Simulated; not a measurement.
Ideal-gas functions of `[SiH2]1SS1` at 800 K and 1 bar, from a frequency run at PBE0-D4/def2-TZVP.

Molar mass 94.24 g/mol, point group C2v (symmetry number 2), electronic degeneracy 1, moments of inertia 74.538, 77.276, 145.664 u Å². Harmonic wavenumbers (cm⁻¹, unscaled): 438, 473, 511, 601, 638, 697, 961, 2261, 2281.

Use S(trans) = R[1.5 ln M + 2.5 ln T − 1.1517]; rotational temperatures θ = 24.2544 K / I; S(rot) = R[ln(√π/σ · √(T³/θAθBθC)) + 1.5]; for each mode x = 1.438777 ν̃/T, S = R[x/(eˣ − 1) − ln(1 − e⁻ˣ)] and H = RT x/(eˣ − 1); 1 cm⁻¹ = 0.0119627 kJ/mol; R = 8.31446 J/(mol·K).

Problem. By hand: the entropy, in J/(mol·K).

Solution. Translation 186.1. Rotation: θ = 0.3254, 0.3139, 0.1665 K, giving 111.8. Vibration, mode by mode: 10.51, 9.91, 9.30, 8.06, 7.61, 6.96, 4.73, 0.73, 0.71, in all 58.5. Electronic 0.0. Sum 356.4 J/(mol·K).

Problem. By hand: H − E and G − E in kJ/mol, counted from the electronic energy.

Solution. Zero-point energy ½ × 8861 × 0.0119627 = 53.0; thermal vibration 26.6; translation, rotation and pV give 4 RT = 26.6. H − E = 106.2 kJ/mol, and G − E = 106.2 − 800 × 356.4/1000 = -178.9 kJ/mol.

Vibration gives 16 % of the entropy.

Wall times of runs on this molecule (5 atoms): PBE0-D4/def2-TZVP relaxation, 8 s; PBE0-D4/def2-TZVP vibrational analysis, 19 s. They ran on 2 threads of Arm Neoverse V2. The hosts were shared, so the times are rough. The program was a development build.
